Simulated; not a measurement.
The input, for the program:

```yaml
crystal:
  periodic: [false, false, false]
  atoms:
    - {symbol: Li, position_ang: [0.000000, 0.000000, 0.000000]}
    - {symbol: Li, position_ang: [0.000000, 0.000000, 2.773060]}
basis:
  gaussian: {orbitals: cc-pVQZ, occupation: {up: {"Ag": 2, "B1u": 1}, down: {"Ag": 2, "B1u": 1}}}
correlation: {method: fci, electrons: outside_noble_gas}
```

```sh
$ dft run in.yaml --threads 1 --pin off --events-out ev --progress --plain --max-ram 2393MiB
```

Log:

```
1209 factors; integrals over basis functions are off by at most 1.1e-7 eV
mean field evaluation 1: about -404.6319 eV, gradient 2.3e0 eV
mean field evaluation 2: about -404.6833 eV, gradient 9.3e-2 eV
mean field evaluation 4: about -404.6833 eV, gradient 4.4e-4 eV
mean field -404.68327064 eV, -14.8718358919 hartree, gradient 8.9e-7 eV, S^2 0.000000; 0 other end points of the search recorded, 0 dependent functions left out; unrestricted orbitals would lower it
mean field evaluation 8: about -404.6836 eV, gradient 1.3e0 eV
2 core orbitals not correlated: weight in the atoms' cores, before any rotation towards them, 1.000 or more for the frozen orbitals, at most 0.000 for the correlated occupied ones
reference -404.68327064 eV, -14.8718358919 hartree; 1, 1 occupied and 107, 107 virtual orbitals, 1209 factors
Error: with vectors over 1656 determinants and the model space of their search the run needs 2.42 GiB of the host's memory, and 2.33 GiB are given
refused for memory
```

The run gave no result to rely on (out of memory).

Ran on 1 thread of AMD EPYC 7R43, shared host: 3.8 s wall, 0.56 GiB peak host memory.
